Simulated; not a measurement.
# Volume per atom (Å³) in related cells

A. Si (diamond, Fd-3m)
B. Si (type-II clathrate framework with empty cages, Fd-3m)

Computed with an electronic-structure code (plane waves, PAW), its PAW set soft_1. Each column's cells are at rest at that level. The structures are the rest points that the relaxations reached, not proven lowest. Larger cells are relaxed from a start prepared with the learned potential CHGNet, on a coarser mesh till forces fall under 0.03 eV/Å, which some starts already meet.

```json
[
 {"system": "A", "PBE": "20.45", "r2SCAN (own geometry)": "20.17"},
 {"system": "B", "PBE": "23.54", "r2SCAN (own geometry)": "23.30"}
]
```

With PBE the value of B exceeds that of A by 3.09 Å³. With r2SCAN (own geometry) the value of B exceeds that of A by 3.13 Å³.

The program is a quantum-chemistry and plane-wave code.
